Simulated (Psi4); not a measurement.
# C2H3Al (AlH2(CCH)) at TPSSh/def2-TZVP

Aim: the energy change on altering one bond length of C2H3Al (AlH2(CCH)) at TPSSh/def2-TZVP, from 2 runs. 

The calculation is run with Psi4 1.11.

## Step 1: The molecule

The species is C2H3Al (6 atoms), meant as a singlet with charge 0. SMILES: `[H][Al]([H])[C]#C`. Geometry: a GFN2-xTB relaxation, a rough one for these elements and not checked as a minimum.

Bond lengths: Al1–C4 1.944 Å, C4–C5 1.214 Å, Al1–H2 1.550 Å, Al1–H3 1.551 Å, C5–H6 1.056 Å. Angles: Al1–C4–C5 179.8°, H2–Al1–C4 122.5°, H3–Al1–C4 122.6°, C4–C5–H6 179.9°, H2–Al1–H3 114.9°.

## Step 2: A single-point energy at TPSSh/def2-TZVP

c2h3al.json

```json
{
  "schema_name": "qcschema_input",
  "schema_version": 1,
  "molecule": {
    "schema_name": "qcschema_molecule",
    "schema_version": 2,
    "symbols": ["Al", "H", "H", "C", "C", "H"],
    "geometry": [1.20318862, 2.08637103, 0.01562804, 4.12837128, 2.20791821, 0.10431288, -0.14040665, 4.68958215, -0.04801794, -0.63725344, -1.09199714, -0.01324698, -1.78114246, -3.08010241, -0.02388614, -2.77277625, -4.81179073, -0.03478986],
    "molecular_charge": 0,
    "molecular_multiplicity": 1,
    "fix_symmetry": "c1"
  },
  "driver": "energy",
  "model": {
    "method": "tpssh",
    "basis": "def2-TZVP"
  },
  "keywords": {
    "reference": "rks",
    "puream": true,
    "e_convergence": 1e-09,
    "d_convergence": 1e-08,
    "scf_type": "pk",
    "dft_radial_points": 99,
    "dft_spherical_points": 590,
    "scf_properties": ["QUADRUPOLE", "DIPOLE", "MAYER_INDICES"]
  }
}
```

On the command line:

```sh
$ psi4 --qcschema c2h3al.json -n 1 --memory 1600MB
```

stdout:

```text
[...]
  Running in c1 symmetry.
[...]
  Nuclear repulsion =   68.903994332783839
[...]
  Multiplicity = 1
[...]
  Nalpha       = 14
  Nbeta        = 14
[...]
    Number of basis functions: 117
[...]
   @RKS iter   1:  -320.15297603552301   -5.43692e-01   6.17012e-03 DIIS/ADIIS
[...]
   @RKS iter  11:  -320.42574934467888   -2.67164e-12   2.48491e-09 DIIS
[...]
    Orbital Energies [Eh]
    ---------------------
    Doubly Occupied:
       1A    -55.909214     2A    -10.119973     3A    -10.101512
       4A     -4.084963     5A     -2.634542     6A     -2.624459
       7A     -2.624033     8A     -0.725398     9A     -0.534257
      10A     -0.431866    11A     -0.342169    12A     -0.303405
      13A     -0.282387    14A     -0.272281
[...]
  @RKS Final Energy:  -320.42574934467888
   => Energetics <=
    Nuclear Repulsion Energy =             68.9039943327838387
    One-Electron Energy =                -577.7867666469401229
    Two-Electron Energy =                 216.0999510656279767
    DFT Exchange-Correlation Energy =     -27.6429280961505839
    Empirical Dispersion Energy =           0.0000000000000000
    VV10 Nonlocal Energy =                  0.0000000000000000
    Total Energy =                       -320.4257493446788772
[...]
 Multipole Moments:
 ------------------------------------------------------------------------------------
     Multipole            Electronic (a.u.)      Nuclear  (a.u.)        Total (a.u.)
 ------------------------------------------------------------------------------------
 L = 1.  Multiply by 2.5417464519 to convert [e a0] to [Debye]
 Dipole X            :         -0.0609132           -0.0738648           -0.1347780
 Dipole Y            :         -0.0923674           -0.1430968           -0.2354642
 Dipole Z            :         -0.0039886            0.0030403           -0.0009483
 Magnitude           :                                                    0.2713105
 L = 2.  Multiply by 1.3450342976 to convert [e a0^2] to [Debye ang]
 Quadrupole XX       :        -85.4607623           64.8460203          -20.6147420
 Quadrupole XY       :        -89.1316897           91.1748840            2.0431943
[...]
```

The result, in JSON:

```text
{
 "driver": "energy",
 "model": {
  "method": "tpssh",
  "basis": "def2-TZVP"
 },
 "success": true,
 "return_result": -320.4257493446789,
 "properties": {
  "calcinfo_nbasis": 117,
  "calcinfo_nmo": 117,
  "calcinfo_nalpha": 14,
  "calcinfo_nbeta": 14,
  "calcinfo_natom": 6,
  "nuclear_repulsion_energy": 68.90399433278384,
  "return_energy": -320.4257493446789,
  "scf_one_electron_energy": -577.7867666469401,
  "scf_two_electron_energy": 216.09995106562798,
  "scf_xc_energy": -27.642928096150584,
  "scf_dipole_moment": [-0.1347779531975527, -0.2354641999974585, -0.0009482593143450308],
  "scf_total_energy": -320.4257493446789,
  "scf_iterations": 11
 }
}
```

Wall time 34 s (1 thread of Intel Xeon Platinum 8488C (Sapphire Rapids), shared host); peak memory 0.71 GiB.

## Step 3: The distorted shape: energy and forces at TPSSh/def2-TZVP

c2h3al.inp

```
memory 1600 MB

molecule {
  0 1
  Al     1.205518     0.001977     0.035215
  H      2.753458     0.066297     0.082145
  H     -0.074300     2.481620    -0.025410
  C      0.231598    -1.679943     0.019935
  C     -0.373722    -2.732003     0.014305
  H     -0.898472    -3.648373     0.008535
  symmetry c1
}

set globals {
  basis def2-TZVP
  puream true
  e_convergence 1e-09
  d_convergence 1e-08
  scf_type pk
  dft_radial_points 99
  dft_spherical_points 590
}

e_tot, wfn = gradient("tpssh", return_wfn=True)
oeprop(wfn, "MAYER_INDICES", "QUADRUPOLE", "MULLIKEN_CHARGES", title="TPSSH")
```

On the command line:

```sh
$ psi4 c2h3al.inp c2h3al.out -n 1
```

c2h3al.out:

```text
[...]
  Running in c1 symmetry.
[...]
  Nuclear repulsion =   66.435397337414003
[...]
  Multiplicity = 1
[...]
  Nalpha       = 14
  Nbeta        = 14
[...]
    Number of basis functions: 117
[...]
   @RKS iter   1:  -319.99961177982573   -4.98730e-01   6.54663e-03 DIIS/ADIIS
[...]
   @RKS iter  12:  -320.32211166271480   -1.10276e-11   6.58265e-09 DIIS
[...]
    Orbital Energies [Eh]
    ---------------------
    Doubly Occupied:
       1A    -55.971670     2A    -10.138924     3A    -10.120853
       4A     -4.140756     5A     -2.689220     6A     -2.682462
       7A     -2.679049     8A     -0.742723     9A     -0.550104
      10A     -0.445249    11A     -0.356271    12A     -0.299016
      13A     -0.297117    14A     -0.227853
[...]
  @RKS Final Energy:  -320.32211166271480
   => Energetics <=
    Nuclear Repulsion Energy =             66.4353973374140025
    One-Electron Energy =                -572.0345356120797078
    Two-Electron Energy =                 212.7799767233965724
    DFT Exchange-Correlation Energy =     -27.5029501114456174
    Empirical Dispersion Energy =           0.0000000000000000
    VV10 Nonlocal Energy =                  0.0000000000000000
    Total Energy =                       -320.3221116627148035
[...]
  -Total Gradient:
     Atom            X                  Y                   Z
    ------   -----------------  -----------------  -----------------
       1        0.031627581218    -0.022853892034     0.001187903425
       2       -0.005430241385    -0.000545145904    -0.000162069447
       3       -0.019009492139     0.039348194675    -0.000922704985
       4       -0.007267974950    -0.015534268661    -0.000153942198
       5       -0.003944654312    -0.007556216510     0.000020088117
       6        0.004023897375     0.007141098628     0.000030670051
[...]
 Multipole Moments:
 ------------------------------------------------------------------------------------
     Multipole            Electronic (a.u.)      Nuclear  (a.u.)        Total (a.u.)
 ------------------------------------------------------------------------------------
 L = 1.  Multiply by 2.5417464519 to convert [e a0] to [Debye]
 Dipole X            :          0.8756676           -0.5871049            0.2885627
 Dipole Y            :         -2.0205650            0.8513043           -1.1692607
 Dipole Z            :          0.0415132           -0.0212720            0.0202413
 Magnitude           :                                                    1.2045119
 L = 2.  Multiply by 1.3450342976 to convert [e a0^2] to [Debye ang]
 Quadrupole XX       :        -86.8718655           66.4542964          -20.4175691
 Quadrupole XY       :        -79.5231807           83.6504646            4.1272840
[...]
  Mulliken Charges: (a.u.)
   Center  Symbol    Alpha    Beta     Spin     Total
       1    AL     6.28865  6.28865  0.00000  0.42270
       2     H     0.52336  0.52336  0.00000 -0.04672
       3     H     0.58959  0.58959  0.00000 -0.17919
       4     C     3.12970  3.12970  0.00000 -0.25939
       5     C     3.05489  3.05489  0.00000 -0.10978
       6     H     0.41381  0.41381  0.00000  0.17239
   Total alpha = 14.00000, Total beta = 14.00000, Total charge = -0.00000
  Mayer Bond Indices:
[...]
```

It took 40 s on 1 thread of Intel Xeon Platinum 8488C (Sapphire Rapids), shared host; peak memory 0.72 GiB.

## Step 4: Results

Level: TPSSh/def2-TZVP.

| quantity | value |
| --- | --- |
| first shape: total energy | -320.42575 Eh |
| first shape: dipole moment | 0.69 D |
| first shape: HOMO energy | -7.41 eV |
| first shape: LUMO energy | -2.15 eV |
| first shape: HOMO–LUMO gap | 5.26 eV |
| distorted shape: total energy | -320.32211 Eh |
| distorted shape: dipole moment | 3.06 D |
| distorted shape: HOMO energy | -6.20 eV |
| distorted shape: LUMO energy | -2.67 eV |
| distorted shape: HOMO–LUMO gap | 3.53 eV |
| distorted shape: largest force on an atom | 2.248 eV/Å |
| energy change with the Al1–H3 bond stretched from 1.551 to 2.791 Å | 2.820 eV |

What this shows: One bond (distorted shape) is far stretched, which a spin-restricted single reference describes badly; a broken-symmetry solution may lie lower. With the Al1–H3 bond stretched from 1.551 to 2.791 Å the energy rises by 2.82 eV (272 kJ/mol). The first shape isn't relaxed at this level, so the change isn't measured from a minimum. A restricted reference can't describe the breaking bond well at this length.
